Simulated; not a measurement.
Basis-set extrapolation for C3H3NO, SMILES `c1cnoc1` (PBE0-D4/def2-TZVP geometry, frozen core). Multiplicity 1, RHF reference.

```json
{"": "HF", "def2-TZVPP": "-244.684607", "def2-QZVPP": "-244.695225"}
{"": "MP2 correlation", "def2-TZVPP": "-0.905007", "def2-QZVPP": "-0.967300"}
{"": "CCSD(T) correlation", "def2-TZVPP": "-0.959967", "def2-QZVPP": "not run"}
```

Energies in hartree. Use E(X) = E(∞) + A·exp(−7.88·√X) for Hartree–Fock and E(X) = E(∞) + B·X^(−2.97) for correlation, with X = 3 and 4, and add CCSD(T) minus MP2 of the smaller set to the MP2 limit.

Task: What is the CCSD(T) energy at the basis-set limit?

Result: HF limit: -244.695225 + (-0.010618) × 0.13774 = -244.69669. MP2 limit: -0.967300 + (-0.062293) × 0.74074 = -1.01344. Higher-order term: -0.959967 − (-0.905007) = -0.05496. Total: -245.76509 hartree, 75.6 kcal/mol below CCSD(T)/def2-TZVPP.

Wall times of runs on this molecule (8 atoms): PBE0-D4/def2-TZVPP single point, 1.2 s; PBE0-D4/def2-TZVP vibrational analysis, 50 s. They ran on 4 threads of Arm Neoverse V2. The hosts were shared, so the times are rough. The program was a development build.
